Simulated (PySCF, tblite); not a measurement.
# C3H4: deprotonation, part 2 of 3

tblite 0.8.0 and PySCF 2.14.0. Atoms count from 0. Earlier steps stand in the parts before.

### Step 14. Single point (C₃H₃−, [CH-]=C=C, multiplicity 1): wB97X-D3(BJ)/ma-def2-TZVP in 1,4-dioxane

Geometry: PBE0-D3(BJ)/ma-def2-SVP.

What the job is given:

```
{"job": {"kind": "sp", "xc": "wB97X", "basis": "ma-def2-TZVP", "d3": "d3bj", "grid": 2, "solvent": "1,4-dioxane"}, "charge": -1, "multiplicity": 1}
C      1.852981    -0.198674     0.325695
C      0.573921    -0.106775     0.321953
C     -0.776404    -0.045116     0.437953
H      2.460991     0.021046    -0.562462
H     -1.411915    -0.916472     0.235884
H     -1.285256     0.870700     0.764092
```

The program printed:

```text
final grid: 49744 points
cycle   1  E = -116.1793775282  dE = -7.028e-04  |g| = 1.688e-02  |ddm| = 3.708e-01
cycle   2  E = -116.1794615698  dE = -8.404e-05  |g| = 1.106e-02  |ddm| = 1.598e-01
cycle   3  E = -116.1794982897  dE = -3.672e-05  |g| = 2.723e-03  |ddm| = 3.776e-02
cycle   4  E = -116.1795024162  dE = -4.126e-06  |g| = 1.451e-03  |ddm| = 4.105e-02
cycle   5  E = -116.1795035170  dE = -1.101e-06  |g| = 3.341e-04  |ddm| = 2.095e-02
cycle   6  E = -116.1795036174  dE = -1.005e-07  |g| = 1.817e-04  |ddm| = 3.994e-03
cycle   7  E = -116.1795036522  dE = -3.478e-08  |g| = 4.868e-05  |ddm| = 1.506e-03
cycle   8  E = -116.1795036575  dE = -5.259e-09  |g| = 1.573e-05  |ddm| = 6.054e-04
converged SCF energy = -116.1795036575
```

Run time: 2.3 s. Hardware: 1 thread of Intel Xeon Platinum 8375C at 2.90GHz, shared host.

### Step 15. Single point (C₃H₄): wB97X-D3(BJ)/ma-def2-TZVP in diethylether

Geometry: PBE0-D3(BJ)/ma-def2-SVP.

What the job is given:

```
{"job": {"kind": "sp", "xc": "wB97X", "basis": "ma-def2-TZVP", "d3": "d3bj", "grid": 2, "solvent": "diethylether"}, "charge": 0, "multiplicity": 1}
C      1.702594    -0.080398    -0.043976
C      0.497827    -0.022506     0.072674
C     -0.946968     0.046869     0.212572
H      2.770837    -0.131410    -0.147351
H     -1.417650     0.392185    -0.720648
H     -1.367455    -0.940294     0.458341
H     -1.232709     0.745225     1.014041
```

The program printed:

```text
final grid: 55112 points
cycle   1  E = -116.7572875452  dE = -2.482e-04  |g| = 8.236e-03  |ddm| = 1.486e-01
cycle   2  E = -116.7573106927  dE = -2.315e-05  |g| = 4.714e-03  |ddm| = 3.631e-02
cycle   3  E = -116.7573164941  dE = -5.801e-06  |g| = 1.738e-03  |ddm| = 6.484e-03
cycle   4  E = -116.7573174452  dE = -9.510e-07  |g| = 9.058e-04  |ddm| = 4.855e-03
cycle   5  E = -116.7573177232  dE = -2.780e-07  |g| = 9.831e-05  |ddm| = 1.820e-03
cycle   6  E = -116.7573177273  dE = -4.112e-09  |g| = 3.189e-05  |ddm| = 3.896e-04
converged SCF energy = -116.7573177273
```

Wall time 2.2 s (1 thread of Intel Xeon Platinum 8375C at 2.90GHz, shared host).

### Step 16. Single point (C₃H₃−, [CH-]=C=C, multiplicity 1): wB97X-D3(BJ)/ma-def2-TZVP in diethylether

Geometry: PBE0-D3(BJ)/ma-def2-SVP.

What the job is given:

```
{"job": {"kind": "sp", "xc": "wB97X", "basis": "ma-def2-TZVP", "d3": "d3bj", "grid": 2, "solvent": "diethylether"}, "charge": -1, "multiplicity": 1}
C      1.852981    -0.198674     0.325695
C      0.573921    -0.106775     0.321953
C     -0.776404    -0.045116     0.437953
H      2.460991     0.021046    -0.562462
H     -1.411915    -0.916472     0.235884
H     -1.285256     0.870700     0.764092
```

The program printed:

```text
final grid: 49744 points
cycle   1  E = -116.2015350664  dE = -1.498e-03  |g| = 2.388e-02  |ddm| = 4.802e-01
cycle   2  E = -116.2017225848  dE = -1.875e-04  |g| = 1.501e-02  |ddm| = 2.042e-01
cycle   3  E = -116.2017930173  dE = -7.043e-05  |g| = 4.061e-03  |ddm| = 4.688e-02
cycle   4  E = -116.2018037415  dE = -1.072e-05  |g| = 2.121e-03  |ddm| = 5.524e-02
cycle   5  E = -116.2018064424  dE = -2.701e-06  |g| = 5.665e-04  |ddm| = 2.449e-02
cycle   6  E = -116.2018068200  dE = -3.776e-07  |g| = 3.250e-04  |ddm| = 5.596e-03
cycle   7  E = -116.2018069340  dE = -1.140e-07  |g| = 7.950e-05  |ddm| = 2.329e-03
cycle   8  E = -116.2018069470  dE = -1.305e-08  |g| = 2.453e-05  |ddm| = 9.278e-04
cycle   9  E = -116.2018069479  dE = -8.887e-10  |g| = 5.844e-06  |ddm| = 4.010e-04
converged SCF energy = -116.2018069479
```

It took 2.5 s on 1 thread of Intel Xeon Platinum 8375C at 2.90GHz, shared host.

### Step 17. Optimising the geometry with GFN2-xTB

This step treats C3H3−, `[C-]#CC`.

What the job is given:

```
{"job": {"kind": "relax", "xc": "GFN2-xTB", "basis": "xTB"}, "charge": -1, "multiplicity": 1}
C      1.718800    -0.086500    -0.049300
C      0.487100    -0.013900     0.049700
C     -0.929500     0.039300     0.215800
H     -1.420100     0.406800    -0.741200
H     -1.370700    -0.944100     0.469700
H     -1.243700     0.743500     1.005300
```

The program printed:

```text
step      E/eV     max force
  0    -216.81367    2.545
  1    -216.82194    3.567
  2    -216.87925    0.311
  3    -216.88336    0.250
  4    -216.89108    0.134
  5    -216.89155    0.089
  6    -216.89187    0.029
  7    -216.89189    0.011
  8    -216.89190    0.010
```

Relaxation path:

| step | energy from step 0 (eV) | largest force (eV/Å) |
| --- | --- | --- |
| 0 | 0.0000 | 2.5453 |
| 1 | -0.0083 | 3.5669 |
| 2 | -0.0656 | 0.3113 |
| 3 | -0.0697 | 0.2504 |
| 4 | -0.0774 | 0.1345 |
| 5 | -0.0779 | 0.0889 |
| 6 | -0.0782 | 0.0293 |
| 7 | -0.0782 | 0.0112 |
| 8 | -0.0782 | 0.0100 |

Close pairs (by a distance rule), those that changed most:

| bond | before (Å) | after (Å) | change (Å) |
| --- | --- | --- | --- |
| C1–C2 | 1.427 | 1.491 | +0.064 |
| C2–H3 | 1.136 | 1.108 | -0.028 |
| C0–C1 | 1.238 | 1.228 | -0.009 |
| C2–H5 | 1.104 | 1.108 | +0.005 |
| C2–H4 | 1.107 | 1.108 | +0.001 |

The end geometry stands in the next job.

### Step 18. Vibrational analysis with GFN2-xTB

What the job is given:

```
{"job": {"kind": "ir", "xc": "GFN2-xTB", "basis": "xTB"}, "charge": -1, "multiplicity": 1}
C      1.754597    -0.085246    -0.057535
C      0.533462    -0.022767     0.060432
C     -0.948982     0.048858     0.205882
H     -1.446296     0.391627    -0.723253
H     -1.391323    -0.935517     0.456738
H     -1.259575     0.748105     1.007592
```

The program printed:

```text
mode    cm-1     km/mol
  1     347.1      0.25
  2     347.2      0.25
  3     864.5      2.21
  4     981.7      0.23
  5     982.0      0.24
  6    1379.9     66.93
  7    1521.1     11.07
  8    1521.4     11.03
  9    2065.1     11.14
 10    2711.7    276.02
 11    2713.6    275.40
 12    2782.1    250.54
ZPE 108.965  H(298)-E 121.210  G(298)-E 48.548 kJ/mol  S 243.71 J/(mol K)
```

The strongest bands and the atoms that carry them (share of the mass-weighted mode):

| cm⁻¹ | km/mol | atoms |
| --- | --- | --- |
| 864 | 2.2 | C2 51 %, C0 25 %, C1 14 % |
| 1380 | 66.9 | H4 28 %, H3 28 %, H5 28 %, C2 16 % |
| 1521 | 11.1 | H3 52 %, H4 23 %, H5 19 % |
| 1521 | 11.0 | H5 44 %, H4 39 %, H3 11 % |
| 2065 | 11.1 | C1 55 %, C0 44 % |
| 2712 | 276.0 | H5 50 %, H3 42 % |
| 2714 | 275.4 | H4 59 %, H3 21 %, H5 13 % |
| 2782 | 250.5 | H4 35 %, H3 32 %, H5 32 % |

### Step 19. Relaxing the molecule at PBE0-D3(BJ)/ma-def2-SVP

This step treats C3H3−, `[C-]#CC`.

The job, as its differences from that of step 18:

```diff
@@ -1,2 +1,2 @@
-{"job": {"kind": "ir", "xc": "GFN2-xTB", "basis": "xTB"}, "charge": -1, "multiplicity": 1}
+{"job": {"xc": "PBE0", "basis": "ma-def2-SVP", "d3": "d3bj", "grid": 1, "kind": "geom"}, "charge": -1, "multiplicity": 1}
 C      1.754597    -0.085246    -0.057535
```

The program printed:

```text
step   0  E = -115.80255922  max force = 0.053331
step   1  E = -115.80129596  max force = 0.013601
step   2  E = -115.80235935  max force = 0.008382
step   3  E = -115.80351488  max force = 0.006302
step   4  E = -115.80369606  max force = 0.003356
step   5  E = -115.80371006  max force = 0.000828
step   6  E = -115.80371105  max force = 0.000053
optimisation converged
```

It took 6.9 s on 1 thread of Intel Xeon Platinum 8375C at 2.90GHz, shared host.

Step by step: (the energy doesn't fall at every step)

| step | energy from step 0 (eV) | largest force component (eV/Å) |
| --- | --- | --- |
| 0 | 0.0000 | 2.7424 |
| 1 | 0.0344 | 0.6994 |
| 2 | 0.0054 | 0.4310 |
| 3 | -0.0260 | 0.3241 |
| 4 | -0.0309 | 0.1726 |
| 5 | -0.0313 | 0.0426 |
| 6 | -0.0313 | 0.0027 |

Distances of close pairs at the start and the end, largest changes first:

| bond | before (Å) | after (Å) | change (Å) |
| --- | --- | --- | --- |
| C1–C2 | 1.491 | 1.464 | -0.027 |
| C0–C1 | 1.228 | 1.249 | +0.021 |
| C2–H4 | 1.108 | 1.109 | +0.001 |
| C2–H3 | 1.108 | 1.109 | +0.000 |
| C2–H5 | 1.108 | 1.109 | +0.000 |

The next job starts from the end point, and lists it.

| at the end point | value |
| --- | --- |
| point group (found at 0.08 Å tolerance) | C3v |
| rotational constants (GHz, main isotopes) | 159.8, 9.171, 9.171 |

### Step 20. Harmonic vibrations (C₃H₃−, [C-]#CC, multiplicity 1): PBE0-D3(BJ)/ma-def2-SVP

What the job is given:

```
{"job": {"xc": "PBE0", "basis": "ma-def2-SVP", "d3": "d3bj", "grid": 2, "kind": "hessian"}, "charge": -1, "multiplicity": 1}
C      1.536896    -0.965256     0.273273
C      0.418939    -0.411276     0.209076
C     -0.891325     0.238280     0.133733
H     -1.093854     0.678902    -0.863188
H     -1.727811    -0.460739     0.335609
H     -1.001112     1.066246     0.862732
```

The program printed:

```text
coarse grid: 5120 points
cycle   1  E = -115.6841571332  dE =  1.500e-01  |g| = 5.033e-01  |ddm| = 2.902e+00
cycle   2  E = -115.2874451608  dE =  3.967e-01  |g| = 1.099e+00  |ddm| = 8.848e+01
cycle   3  E = -115.7734616478  dE = -4.860e-01  |g| = 1.909e-01  |ddm| = 8.801e+01
cycle   4  E = -115.7795274854  dE = -6.066e-03  |g| = 1.382e-01  |ddm| = 4.136e-01
cycle   5  E = -115.7843566652  dE = -4.829e-03  |g| = 1.875e-02  |ddm| = 3.628e-01
cycle   6  E = -115.7844392215  dE = -8.256e-05  |g| = 8.229e-03  |ddm| = 7.099e-02
cycle   7  E = -115.7844572796  dE = -1.806e-05  |g| = 8.561e-04  |ddm| = 2.887e-02
cycle   8  E = -115.7844575348  dE = -2.552e-07  |g| = 1.052e-04  |ddm| = 8.419e-03
final grid: 49744 points
cycle   9  E = -115.8037121953  dE = -7.215e-06  |g| = 4.267e-03  |ddm| = 3.670e-02
cycle  10  E = -115.8037111108  dE =  1.085e-06  |g| = 4.671e-03  |ddm| = 3.651e-02
cycle  11  E = -115.8037179052  dE = -6.794e-06  |g| = 1.047e-04  |ddm| = 1.798e-02
cycle  12  E = -115.8037179072  dE = -1.979e-09  |g| = 6.339e-05  |ddm| = 7.690e-04
cycle  13  E = -115.8037179083  dE = -1.151e-09  |g| = 1.487e-05  |ddm| = 1.832e-04
cycle  14  E = -115.8037179084  dE = -2.856e-11  |g| = 1.156e-05  |ddm| = 8.338e-05
cycle  15  E = -115.8037179084  dE = -3.661e-11  |g| = 3.530e-07  |ddm| = 1.479e-05
converged SCF energy = -115.8037179084

mode    cm-1
  1     309.5
  2     309.6
  3     948.2
  4    1026.7
  5    1026.8
  6    1368.3
  7    1448.3
  8    1448.4
  9    2105.7
 10    2962.5
 11    3018.4
 12    3018.6
ZPE 113.592  H(298)-E 125.999  G(298)-E 52.978 kJ/mol  S 244.91 J/(mol K)
```

Wall time 25 s (1 thread of Intel Xeon Platinum 8375C at 2.90GHz, shared host); peak memory 0.99 GiB.

Zero-point energy 113.59 kJ/mol (xTB gave 108.97).

### Step 21. Single point (C₃H₃−, [C-]#CC, multiplicity 1): wB97X-D3(BJ)/ma-def2-TZVP

Geometry: PBE0-D3(BJ)/ma-def2-SVP.

What the job is given:

```
{"job": {"kind": "sp", "xc": "wB97X", "basis": "ma-def2-TZVP", "d3": "d3bj", "grid": 2}, "charge": -1, "multiplicity": 1}
C      1.536896    -0.965256     0.273273
C      0.418939    -0.411276     0.209076
C     -0.891325     0.238280     0.133733
H     -1.093854     0.678902    -0.863188
H     -1.727811    -0.460739     0.335609
H     -1.001112     1.066246     0.862732
```

The program printed:

```text
coarse grid: 5120 points
cycle   1  E = -116.0471606250  dE =  1.778e-01  |g| = 4.902e-01  |ddm| = 1.854e+00
cycle   2  E = -116.0760486385  dE = -2.889e-02  |g| = 4.709e-01  |ddm| = 4.795e+00
cycle   3  E = -116.1368798889  dE = -6.083e-02  |g| = 8.159e-02  |ddm| = 4.138e+00
cycle   4  E = -116.1383964694  dE = -1.517e-03  |g| = 3.783e-02  |ddm| = 3.390e-01
cycle   5  E = -116.1387893605  dE = -3.929e-04  |g| = 4.586e-03  |ddm| = 2.789e-01
cycle   6  E = -116.1388014879  dE = -1.213e-05  |g| = 2.455e-03  |ddm| = 7.952e-02
cycle   7  E = -116.1388039955  dE = -2.508e-06  |g| = 4.309e-04  |ddm| = 2.944e-02
final grid: 49744 points
cycle   8  E = -116.1301534754  dE = -1.798e-05  |g| = 1.735e-03  |ddm| = 7.068e-02
cycle   9  E = -116.1301541089  dE = -6.335e-07  |g| = 1.014e-03  |ddm| = 6.575e-03
cycle  10  E = -116.1301543501  dE = -2.412e-07  |g| = 1.895e-04  |ddm| = 1.308e-03
cycle  11  E = -116.1301543638  dE = -1.366e-08  |g| = 1.518e-04  |ddm| = 7.654e-04
cycle  12  E = -116.1301543700  dE = -6.212e-09  |g| = 2.174e-05  |ddm| = 2.659e-04
converged SCF energy = -116.1301543700
```

Run time: 2.3 s. Hardware: 1 thread of Intel Xeon Platinum 8375C at 2.90GHz, shared host.

### Step 22. Single point (C₃H₃−, [C-]#CC, multiplicity 1): wB97X-D3(BJ)/ma-def2-TZVP in 1,4-dioxane

Geometry: PBE0-D3(BJ)/ma-def2-SVP.

What the job is given:

```
{"job": {"kind": "sp", "xc": "wB97X", "basis": "ma-def2-TZVP", "d3": "d3bj", "grid": 2, "solvent": "1,4-dioxane"}, "charge": -1, "multiplicity": 1}
C      1.536896    -0.965256     0.273273
C      0.418939    -0.411276     0.209076
C     -0.891325     0.238280     0.133733
H     -1.093854     0.678902    -0.863188
H     -1.727811    -0.460739     0.335609
H     -1.001112     1.066246     0.862732
```

The program printed:

```text
final grid: 49744 points
cycle   1  E = -116.1897446993  dE = -1.269e-03  |g| = 3.371e-02  |ddm| = 4.031e-01
cycle   2  E = -116.1897628256  dE = -1.813e-05  |g| = 3.564e-02  |ddm| = 2.141e-01
cycle   3  E = -116.1900787445  dE = -3.159e-04  |g| = 5.173e-03  |ddm| = 3.953e-02
cycle   4  E = -116.1900876538  dE = -8.909e-06  |g| = 1.657e-03  |ddm| = 5.382e-02
cycle   5  E = -116.1900891640  dE = -1.510e-06  |g| = 2.036e-04  |ddm| = 3.950e-02
cycle   6  E = -116.1900891906  dE = -2.659e-08  |g| = 7.763e-05  |ddm| = 5.622e-03
cycle   7  E = -116.1900891943  dE = -3.691e-09  |g| = 2.731e-05  |ddm| = 7.764e-04
converged SCF energy = -116.1900891943
```

Wall time 2.2 s (1 thread of Intel Xeon Platinum 8375C at 2.90GHz, shared host).

### Step 23. Single point (C3H3−, [C-]#CC, multiplicity 1): wB97X-D3(BJ)/ma-def2-TZVP in diethylether

Geometry: PBE0-D3(BJ)/ma-def2-SVP.

What the job is given:

```
{"job": {"kind": "sp", "xc": "wB97X", "basis": "ma-def2-TZVP", "d3": "d3bj", "grid": 2, "solvent": "diethylether"}, "charge": -1, "multiplicity": 1}
C      1.536896    -0.965256     0.273273
C      0.418939    -0.411276     0.209076
C     -0.891325     0.238280     0.133733
H     -1.093854     0.678902    -0.863188
H     -1.727811    -0.460739     0.335609
H     -1.001112     1.066246     0.862732
```

The program printed:

```text
final grid: 49744 points
cycle   1  E = -116.2150316395  dE = -2.794e-03  |g| = 4.790e-02  |ddm| = 4.754e-01
cycle   2  E = -116.2151700774  dE = -1.384e-04  |g| = 4.786e-02  |ddm| = 2.740e-01
cycle   3  E = -116.2157473187  dE = -5.772e-04  |g| = 8.186e-03  |ddm| = 4.700e-02
cycle   4  E = -116.2157722645  dE = -2.495e-05  |g| = 2.697e-03  |ddm| = 7.013e-02
cycle   5  E = -116.2157766263  dE = -4.362e-06  |g| = 3.746e-04  |ddm| = 4.805e-02
cycle   6  E = -116.2157767367  dE = -1.104e-07  |g| = 1.386e-04  |ddm| = 7.299e-03
cycle   7  E = -116.2157767496  dE = -1.300e-08  |g| = 4.658e-05  |ddm| = 9.291e-04
cycle   8  E = -116.2157767513  dE = -1.688e-09  |g| = 6.965e-06  |ddm| = 1.694e-04
converged SCF energy = -116.2157767513
```

Run time: 2.4 s. Hardware: 1 thread of Intel Xeon Platinum 8375C at 2.90GHz, shared host.

### Step 24. Deprotonation: wB97X-D3(BJ)/ma-def2-TZVP

This step combines the energies above: geometries from PBE0-D3(BJ)/ma-def2-SVP, zero-point and thermal terms from PBE0-D3(BJ)/ma-def2-SVP.

What the job is given:

```
{"job": {"kind": "ac", "geom": {"xc": "PBE0", "basis": "ma-def2-SVP", "d3": "d3bj", "grid": 1}, "hess": 1, "level": {"xc": "wB97X", "basis": "ma-def2-TZVP", "d3": "d3bj", "solvents": ["1,4-dioxane", "diethylether"]}}, "charge": 0, "multiplicity": 1}
C      1.702594    -0.080398    -0.043976
C      0.497827    -0.022506     0.072674
C     -0.946968     0.046869     0.212572
H      2.770837    -0.131410    -0.147351
H     -1.417650     0.392185    -0.720648
H     -1.367455    -0.940294     0.458341
H     -1.232709     0.745225     1.014041
```

Output (the driver's rows laid out field by field):

```text
deprotonation site by site, wB97X-D3(BJ)/ma-def2-TZVP // PBE0-D3(BJ)/ma-def2-SVP

row 1
  formula                 C3H3
  charge                  -1
  multiplicity            1
  smiles                  [CH-]=C=C
  kept                    yes
  pieces                  1
  point_group             Cs
  atom                    2
  element                 C
  electronic              1647.5
  enthalpy                1613.8
  free_energy             1579.37
  solution                1,4-dioxane 1445.4, diethylether 1390.36
  vertical_detachment_ev  1.45
  share_gas               0.3413
  share_solution          1,4-dioxane 0.0005104, diethylether 1.42e-05

row 2
  formula                 C3H3
  charge                  -1
  multiplicity            1
  smiles                  [C-]#CC
  kept                    yes
  pieces                  1
  point_group             C3v
  atom                    0
  element                 C
  electronic              1636.87
  enthalpy                1609.79
  free_energy             1577.74
  solution                1,4-dioxane 1426.61, diethylether 1362.69
  share_gas               0.6587
  share_solution          1,4-dioxane 0.9995, diethylether 1.0
```

Wall time 2.1 min (1 thread of Intel Xeon Platinum 8375C at 2.90GHz, shared host).

Energy needed to remove a proton (kJ/mol, gas phase, 298 K for the thermal columns):

| site | product | electronic | enthalpy | free energy |
| --- | --- | --- | --- | --- |
| C2 | [CH-]=C=C | 1647.5 | 1613.8 | 1579.4 |
| C0 | [C-]#CC | 1636.9 | 1609.8 | 1577.7 |

Free energies in a continuum (kJ/mol, same sign; the bare proton is left unsolvated, so these are no solution acidities or basicities): 1,4-dioxane: C2 1445.4, C0 1426.6; diethylether: C2 1390.4, C0 1362.7.

### Step 25. Single point (C3H4): wB97M-D3(BJ)/ma-def2-TZVP

Geometry: PBE0-D3(BJ)/ma-def2-SVP.

What the job is given:

```
{"job": {"kind": "sp", "xc": "wB97M", "basis": "ma-def2-TZVP", "d3": "d3bj", "grid": 3}, "charge": 0, "multiplicity": 1}
C      1.702594    -0.080398    -0.043976
C      0.497827    -0.022506     0.072674
C     -0.946968     0.046869     0.212572
H      2.770837    -0.131410    -0.147351
H     -1.417650     0.392185    -0.720648
H     -1.367455    -0.940294     0.458341
H     -1.232709     0.745225     1.014041
```

The program printed:

```text
coarse grid: 25432 points
cycle   1  E = -116.7135008044  dE =  2.791e-01  |g| = 2.496e-01  |ddm| = 2.370e+00
cycle   2  E = -116.7261108046  dE = -1.261e-02  |g| = 1.469e-01  |ddm| = 5.242e-01
cycle   3  E = -116.7308833281  dE = -4.773e-03  |g| = 4.723e-02  |ddm| = 1.591e-01
cycle   4  E = -116.7313200438  dE = -4.367e-04  |g| = 2.356e-02  |ddm| = 5.919e-02
cycle   5  E = -116.7314525074  dE = -1.325e-04  |g| = 2.411e-03  |ddm| = 2.821e-02
cycle   6  E = -116.7314541720  dE = -1.665e-06  |g| = 7.462e-04  |ddm| = 7.423e-03
final grid: 81592 points
cycle   7  E = -116.7314560529  dE = -1.253e-07  |g| = 5.653e-04  |ddm| = 7.698e-03
cycle   8  E = -116.7314560907  dE = -3.783e-08  |g| = 4.050e-04  |ddm| = 1.489e-03
cycle   9  E = -116.7314561262  dE = -3.546e-08  |g| = 2.865e-05  |ddm| = 3.637e-04
cycle  10  E = -116.7314561264  dE = -2.137e-10  |g| = 1.881e-05  |ddm| = 1.034e-04
converged SCF energy = -116.7314561264
```

Run time: 5.3 s. Hardware: 1 thread of Intel Xeon Platinum 8375C at 2.90GHz, shared host.

### Step 26. Single point (C₃H₃−, [CH-]=C=C, multiplicity 1): wB97M-D3(BJ)/ma-def2-TZVP

Geometry: PBE0-D3(BJ)/ma-def2-SVP.

What the job is given:

```
{"job": {"kind": "sp", "xc": "wB97M", "basis": "ma-def2-TZVP", "d3": "d3bj", "grid": 3}, "charge": -1, "multiplicity": 1}
C      1.852981    -0.198674     0.325695
C      0.573921    -0.106775     0.321953
C     -0.776404    -0.045116     0.437953
H      2.460991     0.021046    -0.562462
H     -1.411915    -0.916472     0.235884
H     -1.285256     0.870700     0.764092
```

The program printed:

```text
coarse grid: 22960 points
cycle   1  E = -116.0504273937  dE =  2.405e-01  |g| = 3.981e-01  |ddm| = 1.897e+00
cycle   2  E = -116.0815114694  dE = -3.108e-02  |g| = 3.340e-01  |ddm| = 1.475e+00
cycle   3  E = -116.1114942209  dE = -2.998e-02  |g| = 4.070e-02  |ddm| = 4.519e-01
cycle   4  E = -116.1118341075  dE = -3.399e-04  |g| = 3.314e-02  |ddm| = 2.910e-01
cycle   5  E = -116.1121595566  dE = -3.254e-04  |g| = 5.080e-03  |ddm| = 1.629e-01
cycle   6  E = -116.1121796517  dE = -2.010e-05  |g| = 3.193e-03  |ddm| = 8.951e-02
cycle   7  E = -116.1121858845  dE = -6.233e-06  |g| = 8.425e-04  |ddm| = 4.860e-02
final grid: 71784 points
cycle   8  E = -116.1121817103  dE = -1.445e-06  |g| = 5.422e-04  |ddm| = 3.394e-02
cycle   9  E = -116.1121821755  dE = -4.653e-07  |g| = 3.659e-04  |ddm| = 2.072e-02
cycle  10  E = -116.1121823096  dE = -1.340e-07  |g| = 2.168e-04  |ddm| = 8.300e-03
cycle  11  E = -116.1121824265  dE = -1.170e-07  |g| = 4.582e-05  |ddm| = 1.859e-02
cycle  12  E = -116.1121824275  dE = -1.000e-09  |g| = 1.663e-05  |ddm| = 5.623e-04
converged SCF energy = -116.1121824275
```

Run time: 4.9 s. Hardware: 1 thread of Intel Xeon Platinum 8375C at 2.90GHz, shared host.

### Step 27. Single point (C3H3−, [C-]#CC, multiplicity 1): wB97M-D3(BJ)/ma-def2-TZVP

Geometry: PBE0-D3(BJ)/ma-def2-SVP.

What the job is given:

```
{"job": {"kind": "sp", "xc": "wB97M", "basis": "ma-def2-TZVP", "d3": "d3bj", "grid": 3}, "charge": -1, "multiplicity": 1}
C      1.536896    -0.965256     0.273273
C      0.418939    -0.411276     0.209076
C     -0.891325     0.238280     0.133733
H     -1.093854     0.678902    -0.863188
H     -1.727811    -0.460739     0.335609
H     -1.001112     1.066246     0.862732
```

The program printed:

```text
coarse grid: 22960 points
cycle   1  E = -116.0237987058  dE =  1.902e-01  |g| = 4.863e-01  |ddm| = 1.881e+00
cycle   2  E = -116.0429983616  dE = -1.920e-02  |g| = 4.968e-01  |ddm| = 1.035e+01
cycle   3  E = -116.1135110125  dE = -7.051e-02  |g| = 7.756e-02  |ddm| = 8.810e+00
cycle   4  E = -116.1148408852  dE = -1.330e-03  |g| = 4.035e-02  |ddm| = 1.836e-01
cycle   5  E = -116.1152742225  dE = -4.333e-04  |g| = 4.326e-03  |ddm| = 9.187e-02
cycle   6  E = -116.1152852783  dE = -1.106e-05  |g| = 2.440e-03  |ddm| = 1.191e-01
cycle   7  E = -116.1152877822  dE = -2.504e-06  |g| = 4.193e-04  |ddm| = 6.688e-02
final grid: 71784 points
cycle   8  E = -116.1152820548  dE = -1.939e-07  |g| = 2.350e-04  |ddm| = 2.265e-02
cycle   9  E = -116.1152820826  dE = -2.781e-08  |g| = 2.745e-04  |ddm| = 7.599e-03
cycle  10  E = -116.1152821030  dE = -2.040e-08  |g| = 5.159e-05  |ddm| = 1.813e-03
cycle  11  E = -116.1152821077  dE = -4.679e-09  |g| = 2.628e-05  |ddm| = 3.268e-03
converged SCF energy = -116.1152821077
```

Wall time 4.7 s (1 thread of Intel Xeon Platinum 8375C at 2.90GHz, shared host).

(Continued in part 3 of 3.)
